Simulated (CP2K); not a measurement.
# GFN0-xTB run of Si2H4S (SMILES [SiH2]1[SiH2]S1), part 2 of 2

CP2K 2026.2. Earlier steps stand in the parts before.

## 3. The distorted shape at the same level

Contents of run.inp:

```
&GLOBAL
 PROJECT_NAME run
 RUN_TYPE ENERGY_FORCE
 PRINT_LEVEL MEDIUM
&END GLOBAL

&FORCE_EVAL
 METHOD QUICKSTEP
 &DFT
  &QS
   METHOD XTB
   EPS_DEFAULT 1.0E-10
   &XTB
    GFN_TYPE 0
    CHECK_ATOMIC_CHARGES F
   &END XTB
  &END QS
  &POISSON
   PERIODIC NONE
   POISSON_SOLVER ANALYTIC
  &END POISSON
  &SCF
   SCF_GUESS ATOMIC
   EPS_SCF 1.0E-07
   MAX_SCF 150
   ADDED_MOS 2
   &DIAGONALIZATION
    ALGORITHM STANDARD
   &END DIAGONALIZATION
   &MIXING
    METHOD DIRECT_P_MIXING
    ALPHA 0.4
   &END MIXING
   &SMEAR ON
    METHOD FERMI_DIRAC
    ELECTRONIC_TEMPERATURE [K] 300
   &END SMEAR
  &END SCF
  &PRINT
   &MOMENTS
    PERIODIC F
    REFERENCE COM
    MAX_MOMENT 1
   &END MOMENTS
   &MO ON
    ENERGIES T
    OCCUPATION_NUMBERS T
    NDIGITS 6
    &EACH
     QS_SCF 0
    &END EACH
    ADD_LAST NUMERIC
   &END MO
   &HIRSHFELD OFF
   &END HIRSHFELD
  &END PRINT
 &END DFT
 &SUBSYS
  &CELL
   ABC 14.3 12.8 14.1
   PERIODIC NONE
  &END CELL
  &COORD
   Si    -0.853961    -0.171621    -0.491279
   Si     0.921872     0.334626     0.833627
   S      0.560057    -1.721981     0.181949
   H     -2.286170    -0.308208    -0.097630
   H     -0.822849    -0.173317    -2.094223
   H      0.714622     0.636315     2.008767
   H      2.049002     1.045712     0.065838
  &END COORD
  &TOPOLOGY
   &CENTER_COORDINATES
   &END CENTER_COORDINATES
  &END TOPOLOGY
 &END SUBSYS
 &PRINT
  &FORCES ON
  &END FORCES
 &END PRINT
&END FORCE_EVAL
```

Started as:

```
$ OMP_NUM_THREADS=1 cp2k.psmp -i run.inp -o run.out
```

The log of the run:

```text
CP2K| version string:                                       CP2K version 2026.2
 CP2K| Input file name                                                   run.inp

 GLOBAL| Basis set file name                                           BASIS_SET
 GLOBAL| Potential file name                                           POTENTIAL
 GLOBAL| Coordinate file name                                      __STD_INPUT__
 GLOBAL| Method name                                                        CP2K
 GLOBAL| Project name                                                        run
 GLOBAL| Run type                                                   ENERGY_FORCE
 GLOBAL| FFT library                                                       FFTW3
 GLOBAL| Diagonalization library                                       ScaLAPACK
 GLOBAL| Global print level                                               MEDIUM
 GLOBAL| Total number of message passing processes                             1
 GLOBAL| Number of threads for this process                                    1
 GLOBAL| CPU model name                                                  UNKNOWN

 CELL| Volume [angstrom^3]:                                          2580.864000
 CELL| Vector a [angstrom]:      14.300     0.000     0.000   |a| =    14.300000
 CELL| Vector b [angstrom]:       0.000    12.800     0.000   |b| =    12.800000
 CELL| Vector c [angstrom]:       0.000     0.000    14.100   |c| =    14.100000
 CELL| Angle (b,c), alpha [degree]:                                    90.000000
 CELL| Angle (a,c), beta  [degree]:                                    90.000000
 CELL| Angle (a,b), gamma [degree]:                                    90.000000
 CELL| Numerically orthorhombic:                                             YES
 CELL| Periodicity                                                          NONE

 GENERATE|  Preliminary Number of Bonds generated:                             0
 GENERATE|  Achieved consistency in connectivity generation.

 xTB| Parameter file                                             xTB0_parameters
 xTB| Basis expansion STO-NG                                                   6
 xTB| Basis expansion STO-NG for Hydrogen                                      4
 xTB| Repulsive pair potential accuracy                               0.1000E-09
 xTB| Repulsive enhancement factor                                     -0.090000
 xTB| Halogen interaction potential                                            T
 xTB| Halogen interaction potential cutoff radius                         20.000
 xTB| Nonbonded interactions                                                   F
 xTB| vdW potential type:                                                  DFTD4
 xTB| D4 Dispersion: Parameter                                         dftd3.dat
 xTB| Huckel constants ks kp kd                        2.000     2.487     2.270
 xTB| Huckel constants ksp k2sh                                  2.243     1.124
 xTB| Mataga-Nishimoto exponent                                            2.000
 xTB| Repulsion potential exponent                                         1.500
 xTB| Coordination number scaling kcn(s) kcn(p) kc     0.006    -0.003    -0.005
 xTB| Electronegativity scaling                                            0.000
 xTB| Halogen potential scaling kxr kx2                          1.300     0.440
 xTB| SCC mixer:                                                       NONE
 xTB| tblite accuracy:                                                 1.000E+00
 xTB| tblite SCC mixer damping:                                            0.400
 xTB| tblite SCC mixer iterations:                                           250
 xTB| tblite SCC mixer memory:                                               250
 xTB| tblite SCC mixer solver:                                         GVD
 xTB| tblite SCC mixer omega0:                                         1.000E-02
 xTB| tblite SCC mixer min weight:                                     1.000E+00
 xTB| tblite SCC mixer max weight:                                     1.000E+05
 xTB| tblite SCC mixer weight factor:                                  1.000E-02

 vdW POTENTIAL|                                                   Pair Potential
 vdW POTENTIAL|          DFT-D4(Version 4.0)
 vdW POTENTIAL|          see
 vdW POTENTIAL|          E. Caldeweyher et al, PCCP 22: 8499 (2020)
 vdW POTENTIAL|          E. Caldeweyher et al, JCP 150: 154122 (2019)
 vdW POTENTIAL|          E. Caldeweyher et al, JCP 147: 034112 (2017)

 ATOMIC KIND INFORMATION

  1. Atomic kind: Si                                    Number of atoms:       2

     Orbital Basis Set                                            Silicon_STO-6G

       Number of orbital shell sets:                                           3
       Number of orbital shells:                                               3
       Number of primitive Cartesian functions:                               18
       Number of Cartesian basis functions:                                   10
       Number of spherical basis functions:                                    9
       Norm type:                                                              2

     AE Potential information for                                        Silicon
       Gaussian exponent of the core charge distribution:               1.623245
       Electronic configuration (s p d ...):                       2   2   0   0

  2. Atomic kind: S                                     Number of atoms:       1

     Orbital Basis Set                                             Sulfur_STO-6G

       Number of orbital shell sets:                                           3
       Number of orbital shells:                                               3
       Number of primitive Cartesian functions:                               18
       Number of Cartesian basis functions:                                   10
       Number of spherical basis functions:                                    9
       Norm type:                                                              2

     AE Potential information for                                         Sulfur
       Gaussian exponent of the core charge distribution:               1.922338
       Electronic configuration (s p d ...):                       2   4   0   0

  3. Atomic kind: H                                     Number of atoms:       4

     Orbital Basis Set                                           Hydrogen_STO-4G

       Number of orbital shell sets:                                           2
       Number of orbital shells:                                               2
       Number of primitive Cartesian functions:                               16
       Number of Cartesian basis functions:                                    2
       Number of spherical basis functions:                                    2
       Norm type:                                                              2

     AE Potential information for                                       Hydrogen
       Gaussian exponent of the core charge distribution:              12.500000
       Electronic configuration (s p d ...):                       1   0   0   0

 MOLECULE KIND INFORMATION

 All atoms are their own molecule, skipping detailed information

 TOTAL NUMBERS AND MAXIMUM NUMBERS

  Total number of            - Atomic kinds:                                   3
                             - Atoms:                                          7
                             - Shell sets:                                    17
                             - Shells:                                        17
                             - Primitive Cartesian functions:                118
                             - Cartesian basis functions:                     38
                             - Spherical basis functions:                     35

  Maximum angular momentum of the orbital basis functions:                     2

 MODULE QUICKSTEP: ATOMIC COORDINATES IN ANGSTROM

   Atom Kind Element         X             Y             Z       Z(eff)     Mass
      1    1 Si   14      6.414623      6.566514      6.601449   4.0000  28.0855
      2    1 Si   14      8.190456      7.072761      7.926355   4.0000  28.0855
      3    2 S    16      7.828641      5.016153      7.274677   6.0000  32.0650
      4    3 H     1      4.982414      6.429926      6.995098   1.0000   1.0079
      5    3 H     1      6.445735      6.564818      4.998505   1.0000   1.0079
      6    3 H     1      7.983206      7.374449      9.101495   1.0000   1.0079
      7    3 H     1      9.317586      7.783847      7.158566   1.0000   1.0079

                        added MOs                                         2    0
                        --------------------------------------------------------
                        Smear method:                                FERMI_DIRAC
                        Electronic temperature [K]:                        300.0
                        Electronic temperature [a.u.]:                  9.50E-04
                        Accuracy threshold:                             1.00E-10
                        --------------------------------------------------------
                        No outer SCF

 PW_GRID| Information for grid number                                          1
 PW_GRID| Cutoff [a.u.]                                                      1.0
 PW_GRID| spherical cutoff:                                                   NO
 PW_GRID|   Bounds   1             -7       7                Points:          15
 PW_GRID|   Bounds   2             -6       5                Points:          12
 PW_GRID|   Bounds   3             -6       5                Points:          12
 PW_GRID| Volume element (a.u.^3)   8.063         Volume (a.u.^3)     17416.5338
 PW_GRID| Grid span                                                    FULLSPACE

 POISSON| Solver                                                        ANALYTIC
 POISSON| Periodicity                                                       NONE

 EEQ| Molecular solver time[s]                                             0.000

 Extrapolation method: initial_guess

 Number of electrons:                                                         18
 Number of occupied orbitals:                                                  9
 Number of molecular orbitals:                                                11

 Number of orbital functions:                                                 35
 Number of independent orbital functions:                                     35

 MO| EIGENVALUES AND OCCUPATION NUMBERS
 MO|
 MO|  Index      Eigenvalue [a.u.]        Eigenvalue [eV]             Occupation
 MO|      1              -0.746819             -20.321990               2.000000
 MO|      2              -0.625963             -17.033307               2.000000
 MO|      3              -0.583393             -15.874922               2.000000
 MO|      4              -0.480941             -13.087080               2.000000
 MO|      5              -0.471560             -12.831812               2.000000
 MO|      6              -0.451212             -12.278109               2.000000
 MO|      7              -0.439934             -11.971212               2.000000
 MO|      8              -0.427139             -11.623038               2.000000
 MO|      9              -0.358046              -9.742928               2.000000
 MO|     10              -0.279259              -7.599013               0.000000
 MO|     11              -0.250477              -6.815824               0.000000
 MO| Sum:                                                              18.000000
 MO| E(Fermi):           -0.312185 a.u.         -8.494976 eV
 MO| Band gap:            0.078787 a.u.          2.143915 eV

 Diagonalization                       Time:      0.00             -9.1222026129
  Core Hamiltonian energy:                                     -9.17001489468500
  Repulsive potential energy:                                   0.10426445088198
  SRB Correction energy:                                        0.00000000000000
  Charge equilibration energy:                                 -0.05410750491684
  Dispersion energy:                                           -0.00234466422886
  Electronic entropic energy:                                  -0.00000000000000
  Fermi energy:                                                -0.31218463865882

  Total energy:                                                -9.12220261294872

 MULLIKEN POPULATION ANALYSIS

  # Atom   Element   Kind        Atomic population                    Net charge
       1     Si         1                 3.231148                      0.768852
       2     Si         1                 3.167373                      0.832627
       3     S          2                 6.687729                     -0.687729
       4     H          3                 1.229260                     -0.229260
       5     H          3                 1.284680                     -0.284680
       6     H          3                 1.147007                     -0.147007
       7     H          3                 1.252803                     -0.252803
 # Total charge                          18.000000                      0.000000

 TB_DIPOLE| Dipole type                                             non-periodic
 TB_DIPOLE| Ref. Point [Bohr]      14.13536701      11.72091545      13.71730665
 TB_DIPOLE| Moment [a.u.]          -0.26235589       2.06551368       0.94083290
 TB_DIPOLE| Moment [Debye]         -0.66684208       5.25001161       2.39135847
 TB_DIPOLE| Derivative [a.u.]       0.00000000       0.00000000       0.00000000

 MO| EIGENVALUES AND OCCUPATION NUMBERS
 MO|
 MO|  Index      Eigenvalue [a.u.]        Eigenvalue [eV]             Occupation
 MO|      1              -0.746819             -20.321990               2.000000
 MO|      2              -0.625963             -17.033307               2.000000
 MO|      3              -0.583393             -15.874922               2.000000
 MO|      4              -0.480941             -13.087080               2.000000
 MO|      5              -0.471560             -12.831812               2.000000
 MO|      6              -0.451212             -12.278109               2.000000
 MO|      7              -0.439934             -11.971212               2.000000
 MO|      8              -0.427139             -11.623038               2.000000
 MO|      9              -0.358046              -9.742928               2.000000
 MO|     10              -0.279259              -7.599013               0.000000
 MO|     11              -0.250477              -6.815824               0.000000
 MO| Sum:                                                              18.000000
 MO| E(Fermi):           -0.312185 a.u.         -8.494976 eV
 MO| Band gap:            0.078787 a.u.          2.143915 eV

 EEQ| Molecular solver time[s]                                             0.000
 EEQ| Molecular solver time[s]                                             0.000

 ENERGY| Total FORCE_EVAL ( QS ) energy [hartree]             -9.122202612948715

 FORCES| Atomic forces [hartree/bohr]
 FORCES|   Atom     x               y               z               |f|
 FORCES|      1 -7.27412504E-03 -1.51255647E-03 -2.33481010E-02   2.45017253E-02
 FORCES|      2  2.47171041E-02 -2.47071514E-02 -1.56319260E-01   1.60178305E-01
 FORCES|      3 -1.40605888E-03  4.07280580E-03  1.74849410E-03   4.64994411E-03
 FORCES|      4  1.42845733E-02 -1.05321196E-03 -5.32364923E-03   1.52806914E-02
 FORCES|      5 -2.08195318E-03  5.86854309E-05  2.98579529E-02   2.99305082E-02
 FORCES|      6 -1.63288375E-02  3.41123581E-02  1.38937655E-01   1.43992903E-01
 FORCES|      7 -1.19107028E-02 -1.09709295E-02  1.44469077E-02   2.17011354E-02
 FORCES| Sum    -2.60208521E-17  8.50014503E-17  1.47451495E-16
 FORCES| Total atomic force                                       1.72175128E-16

 MEMORY| Estimated peak process memory [MiB]                                 140

 -------------------------------------------------------------------------------
 ----                             MULTIGRID INFO                            ----
 -------------------------------------------------------------------------------
 total grid count     :          2756              cutoff [a.u.]            1.00

 -------------------------------------------------------------------------------
 -                                                                             -
 -                                T I M I N G                                  -
 -                                                                             -
 -------------------------------------------------------------------------------
 SUBROUTINE                       CALLS  ASD         SELF TIME        TOTAL TIME
                                MAXIMUM       AVERAGE  MAXIMUM  AVERAGE  MAXIMUM
 CP2K                                 1  1.0    0.003    0.003    0.022    0.022
 qs_init_subsys                       1  2.0    0.004    0.004    0.011    0.011
 qs_forces                            1  2.0    0.000    0.000    0.007    0.007
 qs_energies                          1  3.0    0.000    0.000    0.006    0.006
 parser_read_line                   674  3.0    0.000    0.000    0.004    0.004
 parser_read_line_low                 3  4.0    0.004    0.004    0.004    0.004
 build_gfn0_xtb_matrices              2  4.0    0.002    0.002    0.003    0.003
 cp_dbcsr_plus_fm_fm_t                3  7.0    0.000    0.000    0.002    0.002
 init_scf_run                         1  4.0    0.000    0.000    0.002    0.002
 dbcsr_multiply_generic               3  8.0    0.000    0.000    0.002    0.002
 qs_energies_init_hamiltonians        1  4.0    0.000    0.000    0.001    0.001
 calculate_dm_sparse                  2  6.5    0.000    0.000    0.001    0.001
 do_nonscf                            1  4.0    0.000    0.000    0.001    0.001
 scf_env_initial_rho_setup            1  5.0    0.000    0.000    0.001    0.001
 calculate_first_density_matrix       1  6.0    0.000    0.000    0.001    0.001
 -------------------------------------------------------------------------------

 -------------------------------------------------------------------------------
```

Run time: 0.28 s. Hardware: 1 thread of Arm Neoverse V1, shared host.

## 4. Summary of results

This closing draws on all 2 parts.

Level: GFN0-xTB.

| quantity | value |
| --- | --- |
| first shape: total energy | -9.15555 Eh |
| first shape: dipole moment (from atomic charges alone) | 5.81 D |
| first shape: HOMO energy | -9.83 eV |
| first shape: LUMO energy | -7.61 eV |
| first shape: HOMO–LUMO gap | 2.22 eV |
| first shape: dispersion energy | -6.06 kJ/mol |
| first shape: largest force on an atom | 0.269 eV/Å |
| distorted shape: total energy | -9.12220 Eh |
| distorted shape: dipole moment (from atomic charges alone) | 5.81 D |
| distorted shape: HOMO energy | -9.74 eV |
| distorted shape: LUMO energy | -7.60 eV |
| distorted shape: HOMO–LUMO gap | 2.14 eV |
| distorted shape: dispersion energy | -6.16 kJ/mol |
| distorted shape: largest force on an atom | 8.237 eV/Å |
| energy change with the atoms displaced | 0.907 eV |

With the atoms displaced the energy rises by 0.91 eV (87.6 kJ/mol). The first shape isn't relaxed at this level, so the change isn't measured from a minimum. The largest force (first shape) is 0.27 eV/Å: the shape isn't a stationary point for this species at this level. The dipole (first shape) comes from point charges on the atoms alone, without atomic dipoles, so it is partial. The dipole (distorted shape) comes from point charges on the atoms alone, without atomic dipoles, so it is partial.
